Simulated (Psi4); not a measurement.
# BH (SMILES [BH]): B3LYP/aug-pcseg-1 (sweep point 2)

What is the vertical singlet–triplet gap of BH at B3LYP/aug-pcseg-1 (sweep point 2)? 

Program for the calculation: Psi4 1.11.

### Step 1. The system as given

The species is BH (2 atoms), meant as a singlet with charge 0. SMILES: `[BH]`. Geometry: the measured bond length.

Bond lengths: B1–H2 1.232 Å.

### Step 2. A single-point energy at B3LYP/aug-pcseg-1 (sweep point 2)

File calc.dat:

```
memory 1.6 GB

molecule system {
  B      0.00000000     0.00000000     0.00000000
  H      0.00000000     0.00000000     2.32889848
  units bohr
  symmetry c1
}

set basis aug-pcseg-1
set reference rks
set puream true
set scf_type pk
set dft_radial_points 99
set dft_spherical_points 590

energy('b3lyp')
print_variables()
```

Command:

```console
$ psi4 -n 1 calc.dat calc.out
```

calc.out, cut to the lines that bear on the results:

```text
[...]
  Running in c1 symmetry.
[...]
  Nuclear repulsion =    2.146937723107621
[...]
  Multiplicity = 1
[...]
  Nalpha       = 3
  Nbeta        = 3
[...]
    Number of basis functions: 32
[...]
   @RKS iter   1:   -25.27205831604868   -4.17510e-01   3.77827e-03 DIIS/ADIIS
[...]
   @RKS iter   5:   -25.28790875147944   -2.44058e-07   8.30371e-07 DIIS
[...]
    Orbital Energies [Eh]
    ---------------------
    Doubly Occupied:
       1A     -6.844322     2A     -0.488152     3A     -0.238736
    Virtual:
       4A     -0.095811     5A     -0.095811     6A      0.002032
       7A      0.028823     8A      0.036528     9A      0.036528
      10A      0.081571    11A      0.115119    12A      0.129759
      13A      0.129759    14A      0.136608    15A      0.136610
      16A      0.186540    17A      0.221906    18A      0.221906
      19A      0.284335    20A      0.382095    21A      0.382095
      22A      0.392928    23A      0.526775    24A      0.887998
      25A      1.381007    26A      1.381007    27A      1.514561
[...]
  @RKS Final Energy:   -25.28790875147944
   => Energetics <=
    Nuclear Repulsion Energy =              2.1469377231076212
    One-Electron Energy =                 -37.2167852381336246
    Two-Electron Energy =                  13.2511635045057456
    DFT Exchange-Correlation Energy =      -3.4692247409591861
    Empirical Dispersion Energy =           0.0000000000000000
    VV10 Nonlocal Energy =                  0.0000000000000000
    Total Energy =                        -25.2879087514794421
[...]
 Multipole Moments:
 ------------------------------------------------------------------------------------
     Multipole            Electronic (a.u.)      Nuclear  (a.u.)        Total (a.u.)
 ------------------------------------------------------------------------------------
 L = 1.  Multiply by 2.5417464519 to convert [e a0] to [Debye]
 Dipole X            :         -0.0000000            0.0000000           -0.0000000
 Dipole Y            :         -0.0000000            0.0000000           -0.0000000
 Dipole Z            :         -0.5355548            1.1570103            0.6214554
 Magnitude           :                                                    0.6214554
[...]
```

Wall time 2.1 s (1 thread of Intel Xeon Platinum 8488C (Sapphire Rapids), shared host); peak memory 0.31 GiB.

### Step 3. The triplet, same level

File input.in:

```
memory 1.6 GB

molecule {
  0 3
  B      0.00000000     0.00000000     0.00000000
  H      0.00000000     0.00000000     2.32889848
  units bohr
  symmetry c1
}

set {
  basis                aug-pcseg-1
  reference            uks
  puream               true
  scf_type             pk
  dft_radial_points    99
  dft_spherical_points 590
  maxiter              150
}

energy_value = energy('b3lyp')
```

Command:

```console
$ psi4 -n 1 input.in input.out
```

input.out, cut to the lines that bear on the results:

```text
[...]
  Running in c1 symmetry.
[...]
  Nuclear repulsion =    2.146937723107621
[...]
  Multiplicity = 3
[...]
  Nalpha       = 4
  Nbeta        = 2
[...]
    Number of basis functions: 32
[...]
   @UKS iter   1:   -25.22883417683965   -3.74285e-01   4.20394e-03 DIIS/ADIIS
[...]
   @UKS iter   7:   -25.24533121242440   -2.19707e-09   2.20950e-07 DIIS
[...]
   @S^2 Observed:                2.001181016E+00
[...]
    Orbital Energies [Eh]
    ---------------------
    Alpha Occupied:
       1A     -6.833908     2A     -0.494600     3A     -0.302328
       4A     -0.191615
    Alpha Virtual:
       5A     -0.103506     6A      0.003794     7A      0.025184
       8A      0.029676     9A      0.035886    10A      0.075461
      11A      0.110196    12A      0.123885    13A      0.126464
      14A      0.131438    15A      0.135603    16A      0.176618
      17A      0.214957    18A      0.220795    19A      0.276594
      20A      0.365149    21A      0.383153    22A      0.389499
      23A      0.501324    24A      0.877607    25A      1.349774
[...]
  @UKS Final Energy:   -25.24533121242440
   => Energetics <=
    Nuclear Repulsion Energy =              2.1469377231076212
    One-Electron Energy =                 -37.1945964695293867
    Two-Electron Energy =                  13.2808570060859523
    DFT Exchange-Correlation Energy =      -3.4785294720885855
    Empirical Dispersion Energy =           0.0000000000000000
    VV10 Nonlocal Energy =                  0.0000000000000000
    Total Energy =                        -25.2453312124244000
[...]
 Multipole Moments:
 ------------------------------------------------------------------------------------
     Multipole            Electronic (a.u.)      Nuclear  (a.u.)        Total (a.u.)
 ------------------------------------------------------------------------------------
 L = 1.  Multiply by 2.5417464519 to convert [e a0] to [Debye]
 Dipole X            :         -0.0000000            0.0000000           -0.0000000
 Dipole Y            :         -0.0000000            0.0000000           -0.0000000
 Dipole Z            :         -1.0826092            1.1570103            0.0744011
 Magnitude           :                                                    0.0744011
[...]
```

Wall time 3 s (1 thread of Intel Xeon Platinum 8488C (Sapphire Rapids), shared host); peak memory 0.31 GiB.

### Step 4. Outcome

At B3LYP/aug-pcseg-1 (sweep point 2):

| quantity | value |
| --- | --- |
| singlet: total energy | -25.28791 Eh |
| singlet: dipole moment | 1.58 D |
| singlet: HOMO energy | -6.50 eV |
| singlet: LUMO energy | -2.61 eV |
| singlet: HOMO–LUMO gap | 3.89 eV |
| triplet: total energy | -25.24533 Eh |
| triplet: dipole moment | 0.19 D |
| triplet: HOMO energy (highest over α and β) | -5.21 eV |
| triplet: LUMO energy (lowest over α and β) | -3.49 eV |
| triplet: ⟨S²⟩ | 2.001 |
| vertical energy of the triplet above the singlet | 1.159 eV |

**Reading.** At this shape the triplet lies 1.16 eV (27 kcal/mol) above the singlet.
